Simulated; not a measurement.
## Antifluorite Na2Se: cohesive energy by level of theory

No measured value is used here.

```json
[
 {"level (code)": "LDA", "value (eV/atom)": "?", "cell (Å³/atom)": "24.44"},
 {"level (code)": "PBE", "value (eV/atom)": "2.67", "cell (Å³/atom)": "26.77"},
 {"level (code)": "PBEsol", "value (eV/atom)": "2.82", "cell (Å³/atom)": "25.88"},
 {"level (code)": "revPBE", "value (eV/atom)": "?", "cell (Å³/atom)": "28.00"},
 {"level (code)": "PBEsol-D3(BJ)", "value (eV/atom)": "?", "cell (Å³/atom)": "24.37"},
 {"level (code)": "r²SCAN", "value (eV/atom)": "2.83", "cell (Å³/atom)": "26.00"},
 {"level (code)": "r²SCAN+rVV10", "value (eV/atom)": "2.91", "cell (Å³/atom)": "25.63"},
 {"level (code)": "LC-ωPBE", "value (eV/atom)": "2.71", "cell (Å³/atom)": "25.66"},
 {"level (code)": "PBE0", "value (eV/atom)": "2.68", "cell (Å³/atom)": "26.20"},
 {"level (code)": "r²SCANh", "value (eV/atom)": "2.81", "cell (Å³/atom)": "25.91"},
 {"level (code)": "Hartree–Fock", "value (eV/atom)": "1.96", "cell (Å³/atom)": "27.85"}
]
```

Task: Complete the blanks.

Result: 
- LDA, value (eV/atom): 3.08
- revPBE, value (eV/atom): 2.49
- PBEsol-D3(BJ), value (eV/atom): 3.06

Free atoms are spin-polarised, in the lowest state found; at levels without +SOC their spin–orbit coupling is left out.  Each level is taken at its own relaxed cell. Cutoffs and k meshes differ between the levels. The program's density-functional and Hartree–Fock values are scalar-relativistic unless marked +SOC, with PAW data made under PBE.
